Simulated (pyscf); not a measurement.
O=Si(OH)–OH → O=Si=O + H₂O (elimination; singlet surface; O–Si, H–O broken, H–O formed). Single points on ωB97X-D3(BJ)/def2-SVP structures (PySCF, gas phase). MP2 and CC: frozen core, UHF for open shells. ΔMP2 is the change of the MP2 total energy from the triple- to the quadruple-zeta basis. Energies in kcal/mol from the reactant's lowest minimum found.

```csv
level,barrier,reaction energy
ωB97X-D3(BJ)/def2-TZVP,___,+76.2
r²SCAN/def2-TZVP,52.8,+73.5
PBE0-D3(BJ)/def2-TZVP,53.6,+75.0
M06-2X/def2-TZVP,56.7,+78.5
ωB97M-D3(BJ)/def2-TZVP,54.9,+73.9
MP2/def2-QZVPP,54.2,+69.5
CCSD(T)/def2-TZVPP + ΔMP2(QZVPP),___,___
```

Task: What belongs in the gaps?

Result: 
- ωB97X-D3(BJ)/def2-TZVP, barrier: 56.1
- CCSD(T)/def2-TZVPP + ΔMP2(QZVPP), barrier: 56.0
- CCSD(T)/def2-TZVPP + ΔMP2(QZVPP), reaction energy: +71.2

On the reactant side the descent ends in a point that may be a rotor saddle (no frequency run), 1.3 kcal/mol over the lowest minimum found and 54.8 kcal/mol under the saddle at ωB97X-D3(BJ)/def2-TZVP. On the product side the descent ends in an adduct with a O–Si contact, 28.5 kcal/mol under the separated species and 8.4 kcal/mol under the saddle at ωB97X-D3(BJ)/def2-TZVP. At ωB97X-D3(BJ)/def2-TZVP, r²SCAN, PBE0-D3(BJ), M06-2X, ωB97M-D3(BJ)/def2-TZVP, MP2, CCSD(T) the saddle lies under the separated products, which points to a path from their complex (located at ωB97X-D3(BJ) alone), and parting the products costs more than the saddle. What is counted as broken (O–Si) persists as a longer contact in the product adduct; parting that adduct is a step of its own. The same molecule has a lower saddle, for a hydrogen shift between two oxygens that only gives O=Si(OH)–OH back (barrier +44.2 kcal/mol at ωB97M-D3(BJ)/def2-TZVP, against +54.9 kcal/mol here). This is the saddle that the search found; another between the same sides may lie lower. The CCSD(T) − MP2 part came from the unnamed code, without density fitting, on the same reference.
